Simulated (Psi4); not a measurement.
**HF/STO-3G run of C4H4O (furan)**

What is the vertical ionisation energy of C4H4O (furan) at HF/STO-3G? 

The results are computed with Psi4 1.11.

1 further run of the same task is left out (set aside as unsound or not needed).

## Step 1: The molecule

C4H4O: 9 atoms, total charge 0, spin state singlet. As SMILES, `c1ccoc1`. Geometry: relaxed at PBE0-D4/def2-TZVP.

Bond lengths: C1–C2 1.427 Å, C2–C3 1.353 Å, C3–O4 1.351 Å, C1–C5 1.353 Å, O4–C5 1.351 Å, C1–H6 1.078 Å, C2–H7 1.078 Å, C3–H8 1.077 Å, C5–H9 1.077 Å. Some angles: C1–C2–C3 106.0°, C2–C1–C5 106.0°, C2–C3–O4 110.5°, C3–O4–C5 107.0°, C1–C5–O4 110.5°, C1–C2–H7 127.6°, C3–C2–H7 126.5°, C2–C1–H6 127.6°, C5–C1–H6 126.5°, C2–C3–H8 133.4°.

## Step 2: Energy and gradient at HF/STO-3G

job.inp

```
memory 1600 MB

molecule m {
  0 1
  C      0.53120201     1.84701831    -0.15873699
  C      1.54504008    -0.47016386    -1.09528526
  C     -0.00094486    -2.31453656    -0.23168042
  O     -1.89161585    -1.31789500     1.16482718
  C     -1.54447316     1.21150342     1.19222821
  H      1.25402226     3.72861862    -0.45523502
  H      3.20176297    -0.72244230    -2.25406532
  H     -0.01247219    -4.33994502    -0.43595982
  H     -2.91509152     2.29034806     2.24178210
  units au
  symmetry c1
  no_reorient
  no_com
}

set basis STO-3G
set puream true
set e_convergence 1e-09
set d_convergence 1e-08
set scf_type pk

e_tot = gradient("hf")
```

Run with:

```sh
$ psi4 -i job.inp -o job.out -n 1
```

job.out:

```text
[...]
  Running in c1 symmetry.
[...]
  Nuclear repulsion =  161.791644032132041
[...]
  Multiplicity = 1
[...]
  Nalpha       = 18
  Nbeta        = 18
[...]
    Number of basis functions: 29
[...]
   @RHF iter   1:  -225.72160792717790   -3.03833e+00   7.01664e-03 DIIS/ADIIS
[...]
   @RHF iter  11:  -225.74959662649113   -3.97904e-13   2.39851e-09 DIIS
[...]
    Orbital Energies [Eh]
    ---------------------
    Doubly Occupied:
       1A    -20.375613     2A    -11.072782     3A    -11.072432
       4A    -11.018158     5A    -11.018060     6A     -1.403206
       7A     -1.023222     8A     -0.944143     9A     -0.741506
      10A     -0.723362    11A     -0.681720    12A     -0.565632
      13A     -0.541892    14A     -0.518128    15A     -0.496258
      16A     -0.453432    17A     -0.325003    18A     -0.266442
[...]
  @RHF Final Energy:  -225.74959662649113
   => Energetics <=
    Nuclear Repulsion Energy =            161.7916440321320408
    One-Electron Energy =                -628.6004992151672468
    Two-Electron Energy =                 241.0592585565441084
    Total Energy =                       -225.7495966264911260
[...]
 Multipole Moments:
 ------------------------------------------------------------------------------------
     Multipole            Electronic (a.u.)      Nuclear  (a.u.)        Total (a.u.)
 ------------------------------------------------------------------------------------
 L = 1.  Multiply by 2.5417464519 to convert [e a0] to [Debye]
 Dipole X            :         10.5346320          -10.4197609            0.1148711
 Dipole Y            :          8.0223417           -7.9436528            0.0786889
 Dipole Z            :         -6.7245868            6.6542926           -0.0702941
 Magnitude           :                                                    0.1559762
[...]
  -Total Gradient:
     Atom            X                  Y                   Z
    ------   -----------------  -----------------  -----------------
       1        0.012543780550    -0.007914340524    -0.009287089577
       2        0.001300681438     0.017449756248     0.000850629050
       3       -0.020503932932    -0.004844116460     0.013539068051
       4        0.021467349490     0.014588019697    -0.013104710356
       5       -0.014313879709    -0.018900099147     0.007703182112
       6       -0.000539160126     0.001183780378     0.000499981141
       7        0.000536543329    -0.001214177450    -0.000500110734
       8       -0.002129068988     0.004135394255     0.001893680392
       9        0.001637686950    -0.004484216996    -0.001594630080
[...]
```

Wall time 2.1 s (1 thread of Intel Xeon Platinum 8259CL at 2.50GHz (Skylake/Cascade Lake), shared host); peak memory 0.19 GiB.

## Step 3: The doublet cation: the energy at UHF/STO-3G

calc.py

```python
import psi4

psi4.set_memory('1600 MB')
psi4.set_num_threads(1)
psi4.set_output_file('output.dat', False)

molecule = psi4.geometry("""
1 2
C      0.53120201     1.84701831    -0.15873699
C      1.54504008    -0.47016386    -1.09528526
C     -0.00094486    -2.31453656    -0.23168042
O     -1.89161585    -1.31789500     1.16482718
C     -1.54447316     1.21150342     1.19222821
H      1.25402226     3.72861862    -0.45523502
H      3.20176297    -0.72244230    -2.25406532
H     -0.01247219    -4.33994502    -0.43595982
H     -2.91509152     2.29034806     2.24178210
units au
symmetry c1
""")

options = {'basis': 'STO-3G', 'reference': 'uhf', 'puream': True, 'e_convergence': 1e-09, 'd_convergence': 1e-08, 'scf_type': 'pk', 'maxiter': 200}
psi4.set_options(options)

E = psi4.energy('hf')
print(f'total energy {E:.8f} hartree = {E * 27.211386:.5f} eV')
```

Run with:

```sh
$ python calc.py
```

output.dat:

```text
[...]
  Running in c1 symmetry.
[...]
  Nuclear repulsion =  161.791644032132041
[...]
  Multiplicity = 2
[...]
  Nalpha       = 18
  Nbeta        = 17
[...]
    Number of basis functions: 29
[...]
   @UHF iter   1:  -225.43091770324813   -2.74764e+00   1.16608e-02 DIIS/ADIIS
[...]
   @UHF iter  21:  -225.51862049219505   -3.97904e-13   4.27155e-09 DIIS
[...]
   @S^2 Observed:                8.085657939E-01
[...]
    Orbital Energies [Eh]
    ---------------------
    Alpha Occupied:
       1A    -20.691271     2A    -11.445856     3A    -11.444996
       4A    -11.353319     5A    -11.352422     6A     -1.715299
       7A     -1.341148     8A     -1.279977     9A     -1.040813
      10A     -1.027466    11A     -0.970637    12A     -0.882570
      13A     -0.839142    14A     -0.812464    15A     -0.789422
      16A     -0.744108    17A     -0.633979    18A     -0.605314
    Alpha Virtual:
      19A     -0.055529    20A      0.074953    21A      0.271852
      22A      0.325028    23A      0.337127    24A      0.400220
      25A      0.472543    26A      0.477370    27A      0.622140
[...]
  @UHF Final Energy:  -225.51862049219505
   => Energetics <=
    Nuclear Repulsion Energy =            161.7916440321320408
    One-Electron Energy =                -617.5224639711379950
    Two-Electron Energy =                 230.2121994468109278
    Total Energy =                       -225.5186204921950548
  UHF NO Occupations:
  HONO-2 :   16  A 1.9989132
  HONO-1 :   17  A 1.9736913
[...]
 Multipole Moments:
 ------------------------------------------------------------------------------------
     Multipole            Electronic (a.u.)      Nuclear  (a.u.)        Total (a.u.)
 ------------------------------------------------------------------------------------
 L = 1.  Multiply by 2.5417464519 to convert [e a0] to [Debye]
 Dipole X            :         -1.0492911            1.4060030            0.3567119
 Dipole Y            :         -0.7124758            0.9627536            0.2502779
 Dipole Z            :          0.6423020           -0.8599652           -0.2176632
 Magnitude           :                                                    0.4870931
[...]
```

On the terminal:

```text
total energy -225.51862049 hartree = -6136.67423 eV
```

It took 1.9 s on 1 thread of Intel Xeon Platinum 8259CL at 2.50GHz (Skylake/Cascade Lake), shared host; peak memory 0.18 GiB.

## Step 4: Results

At HF/STO-3G:

| quantity | value |
| --- | --- |
| singlet C4H4O: total energy | -225.74960 Eh |
| singlet C4H4O: dipole moment | 0.40 D |
| singlet C4H4O: HOMO energy | -7.25 eV |
| singlet C4H4O: LUMO energy | 7.95 eV |
| singlet C4H4O: HOMO–LUMO gap | 15.20 eV |
| singlet C4H4O: largest force on an atom | 1.495 eV/Å |
| doublet cation: total energy | -225.51862 Eh |
| doublet cation: HOMO energy (highest over α and β) | -16.47 eV |
| doublet cation: LUMO energy (lowest over α and β) | -5.44 eV |
| doublet cation: ⟨S²⟩ | 0.809 |
| vertical ionisation energy (to the doublet cation) | 6.285 eV |

What this shows: The vertical ionisation energy comes to 6.29 eV (606 kJ/mol). The largest force (singlet C4H4O) is 1.50 eV/Å: the shape isn't a stationary point for this species at this level. −ε(HOMO) before ionisation, 7.25 eV, is 0.97 eV above this ionisation energy. In a minimal basis such a difference can be off by several eV, whatever the method.
